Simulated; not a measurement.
LuBrO:
```xyz
6
Lattice="3.7576 0.0000 0.0000 0.0000 3.7576 0.0000 0.0000 0.0000 8.2916" Properties=species:S:1:pos:R:3 pbc="T T T"
Lu     0.0000     1.8788     3.0288
Lu     1.8788     0.0000     5.2627
Br     1.8788     0.0000     1.3875
Br     0.0000     1.8788     6.9040
O      0.0000     0.0000     4.1458
O      1.8788     1.8788     4.1458
```

Relaxed with PBE+D3(BJ).

Map the valence electron density (e/Å³), cut off at 1 on the plane through (0.000, 0.500, 0.365) spanned by u = [1, 0, 0] and v = [0, 0, 1] in lattice vectors, from the unnamed program at the PBE+D3(BJ) level (PAW).

x is the fraction of u, y of v (the angle between them is 90°; rows are the nearest grid lines); atoms in the plane: Lu at (0.00, 0.00), Br at (0.00, 0.47), O at (0.50, 0.13).
```
|@@@@@*:..::..:*@@@@@|
|@@@@@-.      .-@@@@@|
|@@@@+:        :+@@@@|
|=-:..          ..:-=|
|                    |
|                    |
|                    |
|                    |
|                    |
|=--:.          .:--=|
|%#*=:.        .:=*#%|
|@@@@#=:.    .:=#@@@@|
| :#@@*-.    .-*@@#: |
|*%@@%+:.    .:+%@@%*|
|@@@@*=:.    .:=*@@@@|
|**+-:..      ..:-+**|
|....            ....|
|      .:----:.      |
|     .:=#@@#=:.     |
|   ..-%@@@@@@%-..   |
|--::-+@@@@@@@@+-::--|
|@@@@*+#@@@@@@#+*@@@@|
|@@@@@+=*@@@@*=+@@@@@|
|@@@@@*:..::..:*@@@@@|
```
Scale: ten equal steps from 0.016 (start of ' ') to 1.00 (end of '@'), in the order ' .:-=+*#%@'; x runs from 0.000 to 1.00, y from 0.000 (bottom) to 1.00 (top).

The density is the valence pseudo-density with augmentation charge, so density and ELF within about 1 Å of a nucleus are not all-electron values.

Space group P4/nmm. A phase with this formula and space group has been measured at room temperature (as given in COD 2214421: Acta Crystallographica Section E 63, i156 (2007)). Symmetry was held in the PBE+D3(BJ) relaxation; of distortions, only those at the zone centre were tested. Scalar-relativistic: spin–orbit coupling is off unless named, which matters more the heavier the elements.

Potentials: the later of the program's two PAW sets.
